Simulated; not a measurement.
Species: N₂O, net charge -1, doublet state. 
Geometry from a B3LYP-D3(BJ)/def2-TZVP optimisation:
```xyz
3

N     -0.0270     0.1527    -1.1784
N      0.0610    -0.3325    -0.0951
O     -0.0297     0.1572     1.1143
```
Charge -1, spin multiplicity 2.

Parts of the frozen-core correlation energy in cc-pVDZ (hartree). Frozen orbitals: 3; correlated occupied orbitals by spin: 9 and 8; virtual: 30 and 31. Open shells are spin-unrestricted. No spin-orbit coupling. Non-relativistic.

```tsv
term	value
reference (HF)	-183.65585
MP2 opposite-spin	-0.34717
MP2 same-spin	-0.13681
CCSD correlation	-0.50105
(T)	-0.01919
CCSDT minus CCSD(T)	-0.00122
T1 diagnostic	0.043
largest doubles amplitude	0.089
<S^2> of the reference	0.847
```
